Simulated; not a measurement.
Program: an electronic-structure code.

input.yaml

```yaml
crystal:
  periodic: [false, false, false]
  atoms:
    - { symbol: B, position_ang: [-0.049785, 0.1487, 0.019981] }
    - { symbol: "N", position_ang: [0.005124, 0.071004, 1.395246] }
    - { symbol: H, position_ang: [-0.843003, 0.223624, 1.822597] }
    - { symbol: H, position_ang: [0.744766, -0.336726, 1.842231] }
    - { symbol: C, position_ang: [1.115579, -0.069244, -0.991441] }
    - { symbol: H, position_ang: [1.106391, -1.107818, -1.387416] }
    - { symbol: H, position_ang: [0.931125, 0.7104, -1.788744] }
    - { symbol: H, position_ang: [2.137638, 0.125238, -0.651768] }
    - { symbol: H, position_ang: [-1.07629, 0.48347, -0.420913] }
basis:
  gaussian: { orbitals: def2-SVP }
hamiltonian:
  xc: hf
md:
  timestep: 0.5
  n_steps: 25
  ensemble: nvt
  temperature: 700.0
  initial_velocities: maxwell_boltzmann
  seed: 467386
```

Launched with:

```bash
$ dft run input.yaml --threads 1 --pin off --max-ram 2048MiB --backend cpu --events-out ev --progress --plain --runs-dir out
```

What does the program answer?

The input was rejected before any iteration.

```
Error: YAML parse error: error: line 20 column 13: unknown variant `nvt`, expected one of nve, nve_milne, nvt_langevin, nvt_nose_hoover, npt_langevin
  --> <input>:20:13
   |
18 |   timestep: 0.5
19 |   n_steps: 25
20 |   ensemble: nvt
   |             ^ unknown variant `nvt`, expected one of nve, nve_milne, nvt_langevin, nvt_nose_hoover, npt_langevin
21 |   temperature: 700.0
22 |   initial_velocities: maxwell_boltzmann
```

Time and hardware: the run behind this (9 atoms in its input) lasted 0.02 s of wall time on one thread of Arm Neoverse V1. The host was shared with other jobs. The program was a development build.
